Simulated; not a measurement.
`CCP(C)C` → `CP(C)C` + `[CH2]` (triplet) at 500 K and 1 bar (formal loss of a carbene).

Calculated with an electronic-structure code (gas phase, PBE0-D4/def2-TZVP geometries, no zero-point term in ΔE). CBS: MP2 limit from def2 TZ/QZ plus the TZ coupled-cluster correction, frozen cores. This one scheme is used for every species. Triplets are unrestricted, without spin–orbit coupling. Each species was taken in one conformer, which may not be the lowest.

```json
{"species": "`CCP(C)C`", "CCSD(T)/CBS energy (Eh)": "-499.78532", "H − E (kJ/mol)": "426.0", "S (J/(mol·K))": "436.2"}
{"species": "`CP(C)C`", "CCSD(T)/CBS energy (Eh)": "-460.52592", "H − E (kJ/mol)": "341.6", "S (J/(mol·K))": "381.7"}
{"species": "`[CH2]` (triplet)", "CCSD(T)/CBS energy (Eh)": "-39.09499", "H − E (kJ/mol)": "62.7", "S (J/(mol·K))": "213.9"}
```

H − E and S are ideal-gas, rigid-rotor, harmonic terms from PBE0-D4/def2-TZVP, for one conformer and one mirror image of each species, with the whole ground term of open shells counted as degenerate. 1 Eh = 2625.50 kJ/mol, R = 8.31446 J/(mol·K).

Question: By hand: ΔE, ΔH, ΔS and ΔG.

Answer: ΔE = (-460.52592) + (-39.09499) − (-499.78532) = 0.16441 Eh = 431.7 kJ/mol. Δ(H − E) = 341.6 + 62.7 − 426.0 = -21.7, so ΔH = 410.0 kJ/mol. ΔS = 381.7 + 213.9 − 436.2 = 159.4 J/(mol·K). ΔG = 410.0 − 500 × (159.4)/1000 = 330.3 kJ/mol.

Question: By hand: the equilibrium constant, and the temperature at which ΔG would vanish if ΔH and ΔS stayed fixed.

Answer: log₁₀ K = −ΔG/(RT ln 10) = -34.5. ΔG = 0 at ΔH/ΔS = 2572 K, far beyond where these terms or the molecules hold.

The number of gas molecules changes by +1, which sets the sign of ΔS. A doubt of 5 kJ/mol in ΔE shifts log₁₀ K by 0.5 here. Other conformers and mirror images would add mixing entropy, several J/(mol·K) or more a flexible species. A triplet takes part, so the spin changes. These are equilibria of isolated gas molecules and say nothing of rates. Largest T1 diagnostic: 0.011 (customary marks: 0.02 for closed shells, 0.045 for open ones).

Wall times of runs on species here (3 to 16 atoms): PBE0-D4/def2-TZVP relaxation (3 runs), 2.4 to 25 s each; PBE0-D4/def2-TZVP vibrational analysis (3 runs), 1.9 s to 4.2 min each. They ran on 2 to 4 threads of various AMD EPYC and Arm Neoverse processors. The hosts were shared with other jobs. The program was a development build.
